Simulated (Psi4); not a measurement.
# C3H4F2 (SMILES C/C(F)=C\F) at TPSSh/6-31G(d) (spherical functions)

What is the energy change on altering one bond length of C3H4F2 at TPSSh/6-31G* (spherical functions)? 

The results are computed with Psi4 1.11.

1 further run of the same task is left out (set aside as unsound or not needed).

### Step 1. The structure to begin with

C3H4F2 has 9 atoms, charge 0, and is taken as a singlet. SMILES: `C/C(F)=C\F`. The shape is that of a PBE0-D4/def2-TZVP optimisation.

Bond lengths: C1–C2 1.476 Å, C2–F3 1.346 Å, C2–C4 1.323 Å, C4–F5 1.339 Å, C1–H6 1.089 Å, C1–H7 1.093 Å, C1–H8 1.093 Å, C4–H9 1.082 Å. Some angles: C1–C2–F3 114.4°, C1–C2–C4 128.4°, F3–C2–C4 117.1°, C2–C4–F5 120.9°, C2–C1–H6 110.3°, C2–C1–H7 110.4°, C2–C1–H8 110.3°, C2–C4–H9 124.5°, F5–C4–H9 114.6°, H6–C1–H7 109.0°.

### Step 2. Energy and forces at TPSSh/6-31G(d) (spherical functions)

Input file job.inp:

```
memory 2.2 GB

molecule {
  0 1
  C     -0.083600    -0.905600    -0.707100
  C      0.463600     0.193800     0.110900
  F      1.803900     0.306600     0.067200
  C     -0.190800     1.061800     0.864700
  F     -1.525900     1.018200     0.962800
  H     -1.168900    -0.934100    -0.623300
  H      0.324300    -1.864700    -0.376800
  H      0.189000    -0.770100    -1.757300
  H      0.276900     1.847900     1.441900
  symmetry c1
}

set {
  basis                6-31G*
  puream               true
  e_convergence        1e-09
  d_convergence        1e-08
  scf_type             pk
  dft_radial_points    99
  dft_spherical_points 590
}

E, wfn = gradient('tpssh', return_wfn=True)
oeprop(wfn, 'MAYER_INDICES', 'DIPOLE', 'QUADRUPOLE')
```

On the command line:

```bash
$ psi4 -i job.inp -o job.out -n 1
```

job.out:

```text
Psi4 1.11 release

gradient() will perform analytic gradient computation.

   => Loading Basis Set <=

    Name: 6-31G*
    Role: ORBITAL
    Keyword: BASIS

         ---------------------------------------------------------
                                   SCF
                              RKS Reference
                        1 Threads,   2098 MiB Core
         ---------------------------------------------------------

  ==> Geometry <==

    Molecular point group: c1
    Full point group: C1

    Geometry (in Angstrom), charge = 0, multiplicity = 1:

       Center              X                  Y                   Z               Mass
    ------------   -----------------  -----------------  -----------------  -----------------
         C           -0.175493717089    -1.259762351046    -0.982187560151    12.000000000000
         C            0.371706282911    -0.160362351046    -0.164187560151    12.000000000000
         F            1.712006282911    -0.047562351046    -0.207887560151    18.998403162730
         C           -0.282693717089     0.707637648954     0.589612439849    12.000000000000
         F           -1.617793717089     0.664037648954     0.687712439849    18.998403162730
         H           -1.260793717089    -1.288262351046    -0.898387560151     1.007825032230
         H            0.232406282911    -2.218862351046    -0.651887560151     1.007825032230
         H            0.097106282911    -1.124262351046    -2.032387560151     1.007825032230
         H            0.185006282911     1.493737648954     1.166812439849     1.007825032230

  Running in c1 symmetry.

  Rotational constants: A =      0.30234  B =      0.12722  C =      0.09107 [cm^-1]
  Rotational constants: A =   9063.84334  B =   3814.08041  C =   2730.08829 [MHz]
  Nuclear repulsion =  172.975178843140895

  Charge       = 0
  Multiplicity = 1
  Electrons    = 40
  Nalpha       = 20
  Nbeta        = 20

  ==> Algorithm <==

  SCF Algorithm Type is PK.
  DIIS enabled.
  MOM disabled.
  Fractional occupation disabled.
  Guess Type is SAD.
  Energy threshold   = 1.00e-09
  Density threshold  = 1.00e-08
  Integral threshold = 1.00e-12

  ==> Primary Basis <==

  Basis Set: 6-31G*
    Blend: 6-31G*
    Number of shells: 38
    Number of basis functions: 78
    Number of Cartesian functions: 83
    Spherical Harmonics?: true
    Max angular momentum: 2

  ==> DFT Potential <==

   => LibXC <=

    Version 7.1.2

   => Composite Functional: TPSSH <=

    TPSSh Hyb-GGA Exchange-Correlation Functional

    Deriv               =              1
    GGA                 =           TRUE
    Meta                =           TRUE

    Exchange Hybrid     =           TRUE
    MP2 Hybrid          =          FALSE

   => Exchange Functionals <=

    0.9000   Tao, Perdew, Staroverov & Scuseria

   => Exact (HF) Exchange <=

    0.1000               HF

   => Correlation Functionals <=

    1.0000   Tao, Perdew, Staroverov & Scuseria

   => LibXC Density Thresholds  <==

    XC_HYB_MGGA_XC_TPSSH:  1.00E-15

   => Molecular Quadrature <=

    Radial Scheme          =       TREUTLER
    Pruning Scheme         =           NONE
    Nuclear Scheme         =       TREUTLER

    Blocking Scheme        =         OCTREE
    BS radius alpha        =              1
    Pruning alpha          =              1
    Radial Points          =             99
    Spherical Points       =            590
    Total Points           =         494517
    Total Blocks           =           3560
    Max Points             =            256
    Max Functions          =             77
    Weights Tolerance      =       1.00E-15

  ==> Integral Setup <==

  Using in-core PK algorithm.
   Calculation information:
      Number of atoms:                   9
      Number of AO shells:              38
      Number of primitives:             91
      Number of atomic orbitals:        83
      Number of basis functions:        78

      Integral cutoff                 1.00e-12
      Number of threads:                 1

  Performing in-core PK
  Using 9495642 doubles for integral storage.
  We computed 255762 shell quartets total.
  Whereas there are 274911 unique shell quartets.

  ==> DiskJK: Disk-Based J/K Matrices <==

    J tasked:                  Yes
    K tasked:                  Yes
    wK tasked:                  No
    Memory [MiB]:              282
    Schwarz Cutoff:          1E-12

  Cached 50.0% of DFT collocation blocks in 1.144 [GiB].

  Minimum eigenvalue in the overlap matrix is 3.2521214641E-03.
  Reciprocal condition number of the overlap matrix is 6.7940220957E-04.
    Using symmetric orthogonalization.

  ==> Pre-Iterations <==

  SCF Guess: Superposition of Atomic Densities via on-the-fly atomic UHF (no occupation information).

   -------------------------
    Irrep   Nso     Nmo
   -------------------------
     A         78      78
   -------------------------
    Total      78      78
   -------------------------

  ==> Iterations <==

                        Total Energy        Delta E     RMS |[F,P]|

   @RKS iter SAD:  -315.93024673416505   -3.15930e+02   0.00000e+00
   @RKS iter   1:  -316.18845928781155   -2.58213e-01   7.58136e-03 DIIS/ADIIS
   @RKS iter   2:  -316.18696774087533    1.49155e-03   7.29575e-03 DIIS/ADIIS
   @RKS iter   3:  -316.36215738581478   -1.75190e-01   1.34401e-03 DIIS/ADIIS
   @RKS iter   4:  -316.36606586954963   -3.90848e-03   5.20568e-04 DIIS/ADIIS
   @RKS iter   5:  -316.36676116749186   -6.95298e-04   1.53851e-04 DIIS/ADIIS
   @RKS iter   6:  -316.36682284562733   -6.16781e-05   5.43005e-05 DIIS
   @RKS iter   7:  -316.36682948028658   -6.63466e-06   1.13354e-05 DIIS
   @RKS iter   8:  -316.36682983413823   -3.53852e-07   1.32237e-06 DIIS
   @RKS iter   9:  -316.36682983877870   -4.64047e-09   5.53229e-07 DIIS
   @RKS iter  10:  -316.36682983935049   -5.71788e-10   1.96279e-07 DIIS
   @RKS iter  11:  -316.36682983943331   -8.28209e-11   1.18029e-08 DIIS
   @RKS iter  12:  -316.36682983943342   -1.13687e-13   1.89085e-09 DIIS
  Energy and wave function converged.

  ==> Post-Iterations <==

   Electrons on quadrature grid:
      Ntotal   =   40.0000000571 ; deviation = 5.708e-08

    Orbital Energies [Eh]
    ---------------------

    Doubly Occupied:

       1A    -24.617296     2A    -24.614623     3A    -10.197929
       4A    -10.188554     5A    -10.128195     6A     -1.192849
       7A     -1.187832     8A     -0.773234     9A     -0.692448
      10A     -0.565959    11A     -0.514666    12A     -0.495230
      13A     -0.453362    14A     -0.433372    15A     -0.414948
      16A     -0.392748    17A     -0.387350    18A     -0.368221
      19A     -0.331111    20A     -0.220070

    Virtual:

      21A      0.023066    22A      0.087153    23A      0.120173
      24A      0.141644    25A      0.164184    26A      0.173482
      27A      0.219930    28A      0.295381    29A      0.390056
      30A      0.512702    31A      0.513327    32A      0.568715
      33A      0.577962    34A      0.605744    35A      0.613045
      36A      0.663350    37A      0.674213    38A      0.762898
      39A      0.858392    40A      0.873705    41A      0.898726
      42A      0.952845    43A      0.996056    44A      1.068136
      45A      1.197502    46A      1.209707    47A      1.234485
      48A      1.271092    49A      1.293222    50A      1.332296
      51A      1.384649    52A      1.424311    53A      1.437173
      54A      1.525628    55A      1.705542    56A      1.740810
      57A      1.773652    58A      1.785631    59A      1.821568
      60A      1.832060    61A      1.921817    62A      1.967023
      63A      1.970336    64A      2.021099    65A      2.050002
      66A      2.179680    67A      2.182765    68A      2.226318
      69A      2.257431    70A      2.311073    71A      2.458798
      72A      2.506357    73A      2.540438    74A      2.593480
      75A      2.869690    76A      2.952518    77A      3.088447
      78A      3.238538

    Final Occupation by Irrep:
              A
    DOCC [    20 ]
    NA   [    20 ]
    NB   [    20 ]

  @RKS Final Energy:  -316.36682983943342

   => Energetics <=

    Nuclear Repulsion Energy =            172.9751788431408954
    One-Electron Energy =                -778.3491021896330722
    Two-Electron Energy =                 324.0530531233926581
    DFT Exchange-Correlation Energy =     -35.0459596163339739
    Empirical Dispersion Energy =           0.0000000000000000
    VV10 Nonlocal Energy =                  0.0000000000000000
    Total Energy =                       -316.3668298394334215

Computation Completed

Properties will be evaluated at   0.000000,   0.000000,   0.000000 [a0]

Properties computed using the SCF density matrix

 Multipole Moments:

 ------------------------------------------------------------------------------------
     Multipole            Electronic (a.u.)      Nuclear  (a.u.)        Total (a.u.)
 ------------------------------------------------------------------------------------

 L = 1.  Multiply by 2.5417464519 to convert [e a0] to [Debye]
 Dipole X            :          0.7582024           -0.7884857           -0.0302833
 Dipole Y            :          3.3455108           -3.5230052           -0.1774943
 Dipole Z            :          2.5795994           -2.7174307           -0.1378313
 Magnitude           :                                                    0.2267571

 ------------------------------------------------------------------------------------

	total time  =         26 seconds =       0.43 minutes

         ------------------------------------------------------------
                                   SCF GRAD
         ------------------------------------------------------------

  ==> Geometry <==

    Molecular point group: c1
    Full point group: C1

    Geometry (in Angstrom), charge = 0, multiplicity = 1:

       Center              X                  Y                   Z               Mass
    ------------   -----------------  -----------------  -----------------  -----------------
         C           -0.175493717089    -1.259762351046    -0.982187560151    12.000000000000
         C            0.371706282911    -0.160362351046    -0.164187560151    12.000000000000
         F            1.712006282911    -0.047562351046    -0.207887560151    18.998403162730
         C           -0.282693717089     0.707637648954     0.589612439849    12.000000000000
         F           -1.617793717089     0.664037648954     0.687712439849    18.998403162730
         H           -1.260793717089    -1.288262351046    -0.898387560151     1.007825032230
         H            0.232406282911    -2.218862351046    -0.651887560151     1.007825032230
         H            0.097106282911    -1.124262351046    -2.032387560151     1.007825032230
         H            0.185006282911     1.493737648954     1.166812439849     1.007825032230

  Nuclear repulsion =  172.975178843140895

  ==> Basis Set <==

  Basis Set: 6-31G*
    Blend: 6-31G*
    Number of shells: 38
    Number of basis functions: 78
    Number of Cartesian functions: 83
    Spherical Harmonics?: true
    Max angular momentum: 2

  ==> DirectJKGrad: Integral-Direct SCF Gradients <==

    Gradient:                    1
    J tasked:                  Yes
    K tasked:                  Yes
    wK tasked:                  No
    Integrals threads:           1
    Schwarz Cutoff:          1E-12

  ==> DFT Potential <==

   => LibXC <=

    Version 7.1.2

   => Composite Functional: TPSSH <=

    TPSSh Hyb-GGA Exchange-Correlation Functional

    Deriv               =              1
    GGA                 =           TRUE
    Meta                =           TRUE

    Exchange Hybrid     =           TRUE
    MP2 Hybrid          =          FALSE

   => Exchange Functionals <=

    0.9000   Tao, Perdew, Staroverov & Scuseria

   => Exact (HF) Exchange <=

    0.1000               HF

   => Correlation Functionals <=

    1.0000   Tao, Perdew, Staroverov & Scuseria

   => LibXC Density Thresholds  <==

    XC_HYB_MGGA_XC_TPSSH:  1.00E-15

   => Molecular Quadrature <=

    Radial Scheme          =       TREUTLER
    Pruning Scheme         =           NONE
    Nuclear Scheme         =       TREUTLER

    Blocking Scheme        =         OCTREE
    BS radius alpha        =              1
    Pruning alpha          =              1
    Radial Points          =             99
    Spherical Points       =            590
    Total Points           =         494517
    Total Blocks           =           3560
    Max Points             =            256
    Max Functions          =             77
    Weights Tolerance      =       1.00E-15

  -Total Gradient:
     Atom            X                  Y                   Z
    ------   -----------------  -----------------  -----------------
       1        0.002644967650     0.003591951809     0.002661073905
       2        0.000786820737     0.002951797597     0.002269905980
       3       -0.013011378744    -0.000841935107     0.000619799168
       4       -0.003957008361    -0.007552463576    -0.005593208542
       5        0.012799486571    -0.000013132798    -0.001282075468
       6        0.002187223397     0.000249550207    -0.000021191531
       7       -0.000648514458     0.002385092687    -0.000126280099
       8       -0.000377892990     0.000375569354     0.002342785565
       9       -0.000415272600    -0.001086244809    -0.000823905917

	total time  =          3 seconds =       0.05 minutes

Properties will be evaluated at   0.000000,   0.000000,   0.000000 [a0]
OEProp: No title given, name of density matrix used for the following properties is 'SCF density'

 Multipole Moments:

 ------------------------------------------------------------------------------------
     Multipole            Electronic (a.u.)      Nuclear  (a.u.)        Total (a.u.)
 ------------------------------------------------------------------------------------

 L = 1.  Multiply by 2.5417464519 to convert [e a0] to [Debye]
 Dipole X            :          0.7582024           -0.7884857           -0.0302833
 Dipole Y            :          3.3455108           -3.5230052           -0.1774943
 Dipole Z            :          2.5795994           -2.7174307           -0.1378313
 Magnitude           :                                                    0.2267571

 L = 2.  Multiply by 1.3450342976 to convert [e a0^2] to [Debye ang]
 Quadrupole XX       :       -212.8223411          189.6754825          -23.1468586
 Quadrupole XY       :         34.1146579          -33.4145450            0.7001130
 Quadrupole XZ       :         45.6095591          -44.8122055            0.7973536
 Quadrupole YY       :       -114.5797719           95.5183830          -19.0613889
 Quadrupole YZ       :        -73.4503717           74.6922260            1.2418543
 Quadrupole ZZ       :        -89.1060094           69.2977826          -19.8082267
 Traceless XX        :        -73.9863003           71.5115998           -2.4747005
 Traceless YY        :         24.2562689          -22.6454997            1.6107692
 Traceless ZZ        :         49.7300314          -48.8661001            0.8639314

 ------------------------------------------------------------------------------------

  Mayer Bond Indices:

  Irrep: 1 Size: 9 x 9

                 1                   2                   3                   4                   5

    1     0.00000000000000     1.00927127906346     0.00444819917047    -0.01013429336848     0.00475925923933
    2     1.00927127906346     0.00000000000000     0.91383602620260     1.73941561355120     0.08286342603310
    3     0.00444819917047     0.91383602620260     0.00000000000000     0.08358267961121     0.01249281597169
    4    -0.01013429336848     1.73941561355120     0.08358267961121     0.00000000000000     0.93207220727517
    5     0.00475925923933     0.08286342603310     0.01249281597169     0.93207220727517     0.00000000000000
    6     0.92672069854140    -0.00447318630269     0.01264489087920     0.00061753366229     0.01286768618244
    7     0.92448736999383    -0.01040628709906     0.00266911733960     0.02157281761516     0.00149849487879
    8     0.92450361903568    -0.01039116920341     0.00268897407250     0.02155575333289     0.00149902943156
    9     0.00866985830960    -0.01748094015083     0.00615735653228     0.91352370147349     0.00911025963690

                 6                   7                   8                   9

    1     0.92672069854140     0.92448736999383     0.92450361903568     0.00866985830960
    2    -0.00447318630269    -0.01040628709906    -0.01039116920341    -0.01748094015083
    3     0.01264489087920     0.00266911733960     0.00268897407250     0.00615735653228
    4     0.00061753366229     0.02157281761516     0.02155575333289     0.91352370147349
    5     0.01286768618244     0.00149849487879     0.00149902943156     0.00911025963690
    6     0.00000000000000    -0.01006699855014    -0.01006212951725     0.00065924600016
    7    -0.01006699855014     0.00000000000000    -0.01159738896022     0.00062770311125
    8    -0.01006212951725    -0.01159738896022     0.00000000000000     0.00062930266530
    9     0.00065924600016     0.00062770311125     0.00062930266530     0.00000000000000

  Atomic Valences:

 #  #
 Irrep: 1
      1:    3.792725989985275
      2:    3.702634762094362
      3:    1.038520059779551
      4:    3.702206013152944
      5:    1.057163178648987
      6:    0.928907740895409
      7:    0.918784828329204
      8:    0.918825990857054
      9:    0.921896487578151

    Psi4 run time: 0:00:29.51
```

Wall time 31 s (1 thread of Intel Xeon 6975P-C (Granite Rapids), shared host); peak memory 1.5 GiB.

(Part 1 of 2 ends here.)
